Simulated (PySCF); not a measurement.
Identify the unknown among the candidates.

All candidates are C5H7F.

| technique | computed result |
| --- | --- |
| 1H NMR | chemical shifts (computed TMS as zero) by class: 6.43 (1 H), 6.14 (1 H), 6.13 (1 H), 5.69 (2 H), 5.52 (1 H), 5.51 (1 H) ppm [GIAO PBE0/pcSseg-1] |
| Couplings | largest of the computed one-bond spin–spin couplings (means over like bonds): 19F–13C -217.5, 13C–1H +167.9, 13C–1H +165.9, 13C–1H +163.3, 13C–1H +161.5, 13C–1H +156.5, 13C–1H +153.5 (×2), 13C–13C +77.7 Hz [B3LYP/pcJ-1, spin–dipole term left out for some pairs] |
| Polarisability | 67.0 au [CAM-B3LYP/def2-SVPD] |
| 13C NMR | chemical shifts (computed TMS as zero) by class: 140.1 (1 C), 139.3 (1 C), 135.0 (1 C), 126.7 (1 C), 85.2 (1 C) ppm [GIAO PBE0/pcSseg-1] |
| UV, first state | lowest singlet excitation: 5.69 eV (218 nm, f = 0.650) [TDDFT CAM-B3LYP/def2-SVPD] |
| Dipole | 1.93 D [CAM-B3LYP/def2-SVPD] |
| Triplet | lowest triplet excitation (Tamm–Dancoff): 3.12 eV [TDA CAM-B3LYP/def2-SVPD] |
| Rotational structure | rotational constants A, B, C: 14.955, 1.456, 1.338 GHz [GFN2-xTB] |
| NMR, other nuclei | isotropic shieldings of nuclei other than C and H, by class: 431 (1 F) ppm [GIAO PBE0/pcSseg-1] |

Gas-phase values; electronic properties from PySCF, density fitting. Levels stand in brackets. Isolated species at its GFN2-xTB geometry (one conformer only). Each NMR value is the plain mean over a class of atoms that symmetry, rotation or inversion makes alike.

Question: Which candidate is it?
A. `C=C=C[C@@H](C)F`
B. `C=C/C=C\CF`
C. `C[C@@H]1C=C[C@H]1F`

Answer: B. It is `C=C/C=C\CF`. Numbering: `[CH2:1]=[CH:2]/[CH:3]=[CH:4]\[CH2:5][F:6]`. Its formula, C5H7F, gives 2 degrees of unsaturation: 0 rings and 2 π bonds in the structure found. 5 carbons fall into 5 classes; from least to most shielded: alkene CH carbon [C4] (140.1 ppm), alkene CH carbon [C2] (139.3 ppm), alkene CH carbon [C3] (135.0 ppm), terminal =CH2 carbon [C1] (126.7 ppm), sp3 C–F carbon [C5] (85.2 ppm). Hydrogen classes from least to most shielded: 1 H on an alkene CH carbon, C2 (6.43 ppm), 1 H on an alkene CH carbon, C3 (6.14 ppm), 1 H on an alkene CH carbon, C4 (6.13 ppm), 2 H on an sp3 C–F carbon, C5 (5.69 ppm), 1 H on a terminal =CH2 carbon, C1 (5.52 ppm), 1 H on a terminal =CH2 carbon, C1 (5.51 ppm). The other shieldings belong to: 431 ppm, alkyl fluorine [F6]. The couplings run between: -217.5 Hz, alkyl fluorine [F6] and sp3 C–F carbon [C5]; +167.9 Hz, alkene CH carbon [C4] and its hydrogen; +165.9 Hz, terminal =CH2 carbon [C1] and its hydrogen; +163.3 Hz, terminal =CH2 carbon [C1] and its hydrogen; +161.5 Hz, alkene CH carbon [C3] and its hydrogen; +156.5 Hz, alkene CH carbon [C2] and its hydrogen; +153.5 Hz, sp3 C–F carbon [C5] and its hydrogen (with 1 like pair); +77.7 Hz, terminal =CH2 carbon [C1] and alkene CH carbon [C2]. By its constants the optimised geometry is an asymmetric top.

The others, at the same levels:
- `C=C=C[C@@H](C)F` fails: its computed 13C shifts are 220.1 (1 C), 98.5 (1 C), 93.6 (1 C), 79.4 (1 C), 25.7 (1 C) ppm, 1H shifts are 5.52 (1 H), 5.24 (1 H), 5.01 (2 H), 1.46 (3 H) ppm and rotational constant A is 7.752 GHz (against 14.955 GHz).
- `C[C@@H]1C=C[C@H]1F` fails: its computed 13C shifts are 154.0 (1 C), 144.5 (1 C), 96.1 (1 C), 50.5 (1 C), 18.8 (1 C) ppm, 1H shifts are 6.65 (1 H), 6.40 (1 H), 4.93 (1 H), 3.00 (1 H), 1.18 (3 H) ppm and rotational constant A is 5.526 GHz (against 14.955 GHz).

Each candidate is one conformer, not necessarily the lowest. The conformers computed, where there is a choice (atom-mapped SMILES and torsion angles):
- `[CH2:1]=[CH:2]/[CH:3]=[CH:4]\[CH2:5][F:6]`: C1–C2–C3–C4 180°, C3–C4–C5–F6 -179°
- `[CH2:1]=[C:2]=[CH:3][C@@H:4]([CH3:5])[F:6]`: C2–C3–C4–C5 117°

One-bond C–F couplings are unscaled; at this level they come out some 30 % too large in size.

Wall time of the runs with 13 atoms in the input: PBE0/pcSseg-1 NMR shielding (3 runs), 11 to 23 s each; B3LYP/pcJ-1 indirect spin-spin coupling, 25 s; TDDFT PBE0/def2-SVPD, 30 s; TDDFT CAM-B3LYP/def2-SVPD, 32 s. They ran on one thread of Arm Neoverse N1 or Arm Neoverse V1 (where recorded). Each time covers all that its run computed. Some hosts were shared with other jobs, which can slow a run.
